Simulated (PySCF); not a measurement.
**Static response to an electric field**

Species: trimethylhydrazine, C3H10N2.
Structure used (GFN2-xTB), in Å, numbered top down from 1:
```
atom  x, y, z in Å
C1     1.7603   -0.6832    0.7164
N2     0.8281   -0.4543   -0.3652
N3    -0.1901    0.4653   -0.0199
C4    -1.3044   -0.1393    0.6851
C5    -0.6244    1.1634   -1.2125
H6     2.5881   -1.2760    0.3300
H7     2.1354    0.2850    1.0420
H8     1.3329   -1.2024    1.5861
H9     0.4373   -1.3416   -0.6987
H10   -0.9393   -0.6246    1.5895
H11   -2.0048    0.6420    0.9734
H12   -1.8375   -0.8843    0.0702
H13   -1.2789    1.9827   -0.9207
H14    0.2552    1.5653   -1.7085
H15   -1.1624    0.5100   -1.9163
```

Level: B3LYP/def2-SVPD (PySCF), static field, nuclei fixed, core orbitals frozen in the response. The polarisability tensor in these axes (au):

```
x   63.34 -3.99  2.25
y   -3.99 57.18 -3.42
z    2.25 -3.42 57.80
```

Question: Give the principal values, the mean and the anisotropy Δα = √{½[(α1 − α2)² + (α2 − α3)² + (α1 − α3)²]}.

Answer: Principal values 53.76, 57.81 and 66.76 au; mean 59.44 au = 8.81 Å³ = 9.80 × 10⁻⁴⁰ C²·m²/J; Δα = 11.52 au (19 % of the mean).

Question: What is the dipole moment, and where does it point?

Answer: (-0.83, -0.86, 0.31) D, 1.23 D in size, pointing from the negative to the positive side. Measured along this direction, the outermost atoms are H14 at the negative end and H12 at the positive end.

Question: What molar refraction does this α imply?

Answer: Lorentz–Lorenz: R = (4π/3)N_A α = 2.5225 cm³/(mol·Å³) × 8.81 Å³ = 22.2 cm³/mol, in the limit of long wavelengths.

Question: Directions of the eigenvectors, and the extent of the frame along each?

Answer: Largest value along (0.80, -0.47, 0.38), where the nuclei span 5.09 Å; middle along (-0.57, -0.38, 0.73), 3.92 Å; least along (0.20, 0.80, 0.57), 2.63 Å. The response follows the extents in order.

Question: Find the Langevin capture rate constant for NH4+ (18.034 u) meeting this molecule (74.084 u), k = 2.342 × 10⁻⁹ cm³/s × √(α in Å³ / reduced mass in u).

Answer: The reduced mass is 14.50 u, so k = 1.83 × 10⁻⁹ cm³/s. The formula leaves out the permanent dipole, which adds to the capture rate.

The structure is a single GFN2-xTB conformer in the gas phase; no vibrational or solvent corrections.

The run behind these numbers computed excited states as well. Rough CPU time on one thread of a shared machine: about 50 s.

Time and hardware: the TDDFT B3LYP/def2-SVPD run behind this (15 atoms in its input) needed 50 s of wall time on one thread (processor not recorded).
